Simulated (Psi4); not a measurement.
# AlBH4O (SMILES B[O][AlH2]) at CEPA(3)/aug-pcseg-0 (DKH2)

Aim: the energy difference between two shapes of AlBH4O at CEPA(3)/aug-pcseg-0 (DKH2), from 2 runs. 

The calculation is run with Psi4 1.11.

1 further run of the same task is left out (it didn't finish).

## (1) The system as given

The species is AlBH4O (7 atoms), meant as a singlet with charge 0. SMILES: `B[O][AlH2]`. Geometry: a GFN2-xTB relaxation, a rough one for these elements and not checked as a minimum.

Bond lengths: B1–O2 1.337 Å, O2–Al3 1.663 Å, B1–H4 1.177 Å, B1–H5 1.177 Å, Al3–H6 1.534 Å, Al3–H7 1.534 Å. Angles: B1–O2–Al3 179.9°, O2–B1–H4 119.6°, O2–B1–H5 119.5°, O2–Al3–H6 118.9°, O2–Al3–H7 118.9°, H4–B1–H5 120.9°, H6–Al3–H7 122.3°.

## (2) A single-point energy at CEPA(3)/aug-pcseg-0 (DKH2)

albh4o.xyz reads:

```xyz
7
AlBH4O
B     -1.239790     0.460500    -0.755050
O     -0.151010     0.055000    -0.092790
Al     1.203290    -0.447170     0.732080
H     -1.722060    -0.243360    -1.565440
H     -1.702020     1.516540    -0.519180
H      1.819640     0.486770     1.781480
H      1.791950    -1.828280     0.418900
```

run.py reads:

```python
import psi4

psi4.set_memory(1600000000)
psi4.set_num_threads(1)
psi4.core.set_output_file('run.log', False)

with open('albh4o.xyz') as f:
    atoms = ''.join(f.readlines()[2:])
molecule = psi4.geometry('0 1\n' + atoms + '')

psi4.set_options({
    'basis': 'aug-pcseg-0',
    'reference': 'rhf',
    'scf_type': 'pk',
    'freeze_core': True,
    'relativistic': 'dkh',
    'dkh_order': 2,
})

result, w = psi4.energy('cepa(3)', return_wfn=True)
print(f'total energy {result:.8f} hartree = {result * 27.211386:.5f} eV')
```

Launch:

```sh
$ python run.py
```

run.log, shortened:

```text
[...]
  Running in c1 symmetry.
[...]
  Nuclear repulsion =   86.754310919700998
[...]
  Multiplicity = 1
[...]
  Nalpha       = 15
  Nbeta        = 15
[...]
    Number of basis functions: 55
[...]
   @RHF iter   1:  -343.64875085601415   -1.06790e+00   9.23097e-03 DIIS/ADIIS
[...]
   @RHF iter   9:  -343.74143553316958   -1.06297e-11   7.05905e-09 DIIS
[...]
    Orbital Energies [Eh]
    ---------------------
    Doubly Occupied:
       1A    -58.566401     2A    -20.577880     3A     -7.632000
       4A     -4.875122     5A     -3.242112     6A     -3.241799
       7A     -3.241690     8A     -1.330948     9A     -0.761991
      10A     -0.603894    11A     -0.601323    12A     -0.544295
      13A     -0.534182    14A     -0.455161    15A     -0.410240
[...]
  @RHF Final Energy:  -343.74143553316958
   => Energetics <=
    Nuclear Repulsion Energy =             86.7543109197009983
    One-Electron Energy =                -647.7534203061293283
    Two-Electron Energy =                 217.2576738532588365
    Total Energy =                       -343.7414355331695219
[...]
 Multipole Moments:
 ------------------------------------------------------------------------------------
     Multipole            Electronic (a.u.)      Nuclear  (a.u.)        Total (a.u.)
 ------------------------------------------------------------------------------------
 L = 1.  Multiply by 2.5417464519 to convert [e a0] to [Debye]
 Dipole X            :          0.5297093           -0.2943533            0.2353560
 Dipole Y            :         -0.1982746            0.1114919           -0.0867827
 Dipole Z            :          0.3178264           -0.1760965            0.1417298
 Magnitude           :                                                    0.2881163
[...]
      * SCS-MP2 total energy:                 -343.955095557280
[...]
      * MP2 total energy:                     -343.951900092899
[...]
```

On the terminal:

```text
total energy -343.97145453 hartree = -9359.94002 eV
```

Wall time 3.6 s (1 thread of Intel Xeon 6975P-C (Granite Rapids), shared host); peak memory 0.24 GiB.

## (3) The distorted shape at the same level

calc.dat reads:

```
memory 1600 MB

molecule {
  0 1
  B     -1.293968     0.437564    -0.752833
  O     -0.121748     0.023911    -0.075111
  Al     1.203133    -0.458739     0.755875
  H     -1.718254    -0.263050    -1.580037
  H     -1.692301     1.504832    -0.528216
  H      1.774972     0.470804     1.808798
  H      1.802539    -1.831699     0.429478
}

set {
  reference rhf
  scf_type pk
  freeze_core true
  relativistic dkh
  dkh_order 2
}

energy('cepa(3)/aug-pcseg-0')
print_variables()
```

Launch:

```sh
$ psi4 -i calc.dat -o calc.out -n 1
```

calc.out, shortened:

```text
[...]
  Running in c1 symmetry.
[...]
  Nuclear repulsion =   86.288088949079992
[...]
  Multiplicity = 1
[...]
  Nalpha       = 15
  Nbeta        = 15
[...]
    Number of basis functions: 55
[...]
   @RHF iter   1:  -343.64223114116049   -1.12672e+00   9.32340e-03 ADIIS/DIIS
[...]
   @RHF iter   9:  -343.73774934439160   -1.20508e-11   6.75110e-09 DIIS
[...]
    Orbital Energies [Eh]
    ---------------------
    Doubly Occupied:
       1A    -58.553899     2A    -20.570801     3A     -7.643538
       4A     -4.864815     5A     -3.232140     6A     -3.231172
       7A     -3.230987     8A     -1.307166     9A     -0.750514
      10A     -0.606043    11A     -0.590597    12A     -0.528816
      13A     -0.526444    14A     -0.464013    15A     -0.412844
[...]
  @RHF Final Energy:  -343.73774934439160
   => Energetics <=
    Nuclear Repulsion Energy =             86.2880889490799916
    One-Electron Energy =                -647.0240994845071327
    Two-Electron Energy =                 216.9982611910355388
    Total Energy =                       -343.7377493443915455
[...]
 Multipole Moments:
 ------------------------------------------------------------------------------------
     Multipole            Electronic (a.u.)      Nuclear  (a.u.)        Total (a.u.)
 ------------------------------------------------------------------------------------
 L = 1.  Multiply by 2.5417464519 to convert [e a0] to [Debye]
 Dipole X            :          0.2496588           -0.2567158           -0.0070570
 Dipole Y            :         -0.1453436            0.1322841           -0.0130595
 Dipole Z            :          0.2853710           -0.2179407            0.0674304
 Magnitude           :                                                    0.0690450
[...]
      * SCS-MP2 total energy:                 -343.952681150675
[...]
      * MP2 total energy:                     -343.949564171456
[...]
```

Wall time 3.6 s (1 thread of Intel Xeon 6975P-C (Granite Rapids), shared host); peak memory 0.24 GiB.

## (4) What came out

Level: CEPA(3)/aug-pcseg-0 (DKH2), 7 core orbitals frozen.

| quantity | value |
| --- | --- |
| first shape: total energy | -343.97145 Eh |
| first shape: HOMO energy (Hartree–Fock orbitals) | -11.16 eV |
| first shape: LUMO energy (Hartree–Fock orbitals) | 0.65 eV |
| first shape: HOMO–LUMO gap (Hartree–Fock orbitals) | 11.81 eV |
| first shape: correlation energy (7 core orbitals frozen) | -230.0 mEh |
| distorted shape: total energy | -343.96871 Eh |
| distorted shape: HOMO energy (Hartree–Fock orbitals) | -11.23 eV |
| distorted shape: LUMO energy (Hartree–Fock orbitals) | 0.76 eV |
| distorted shape: HOMO–LUMO gap (Hartree–Fock orbitals) | 11.99 eV |
| distorted shape: correlation energy (7 core orbitals frozen) | -231.0 mEh |
| energy change with the atoms displaced | 0.075 eV |

**Reading.** With the atoms displaced the energy rises by 0.07 eV (1.7 kcal/mol). The first shape isn't relaxed at this level, so the change isn't measured from a minimum.
